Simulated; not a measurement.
Program: an electronic-structure code.

The input (input.yaml):

```yaml
crystal:
  periodic: [false, false, false]
  atoms:
    - { symbol: B, position_ang: [0.001381, 0.077786, 0.063886] }
    - { symbol: H, position_ang: [-0.006914, 0.51912, 1.200467] }
    - { symbol: H, position_ang: [1.039616, 0.130615, -0.545486] }
    - { symbol: H, position_ang: [-1.04327, 0.068682, -0.536639] }
    - { symbol: F, position_ang: [0.057718, -1.728156, 0.630886] }
    - { symbol: H, position_ang: [0.057369, -1.470646, 1.547287] }
basis:
  gaussian: { orbitals: "6-31G*" }
hamiltonian:
  xc: pbe
neb:
  order_check: false
  images: 7
  f_tol: 0.03
  max_iterations: 8
  max_displacement: 0.5
  optimiser: lbfgs
  final_atoms:
    - { symbol: H, position_ang: [0.03440505, -0.49163411, 2.3784327] }
    - { symbol: F, position_ang: [0.05327855, -1.81386718, -0.44250814] }
    - { symbol: H, position_ang: [-1.06808657, 0.03843459, -0.6504068] }
    - { symbol: H, position_ang: [1.06699535, 0.09810252, -0.66268915] }
    - { symbol: H, position_ang: [0.00384839, 0.25738792, 2.32842633] }
    - { symbol: B, position_ang: [0.01545922, -0.49102274, -0.59085394] }
  initial_path: idpp
```

Command:

```bash
$ dft run input.yaml --threads 1 --pin off --max-ram 2048MiB --backend cpu --events-out ev --progress --plain --runs-dir out
```

Problem. What does the program answer?

Solution. The input was rejected before any iteration.

```
Error: 4 input errors — fix all and re-run
  1. invalid value for `neb.final_atoms`: atom 0 is H but atom 0 of crystal.atoms is B — the final endpoint must list the same atoms in the same order
  2. invalid value for `neb.final_atoms`: atom 1 is F but atom 1 of crystal.atoms is H — the final endpoint must list the same atoms in the same order
  3. invalid value for `neb.final_atoms`: atom 4 is H but atom 4 of crystal.atoms is F — the final endpoint must list the same atoms in the same order
  4. invalid value for `neb.final_atoms`: atom 5 is B but atom 5 of crystal.atoms is H — the final endpoint must list the same atoms in the same order
```

Time and hardware: the PBE/6-31G* path search behind this (6 atoms in its input) lasted 0.04 s of wall time on one thread of Arm Neoverse N1. The host was shared, and the program was a development build.
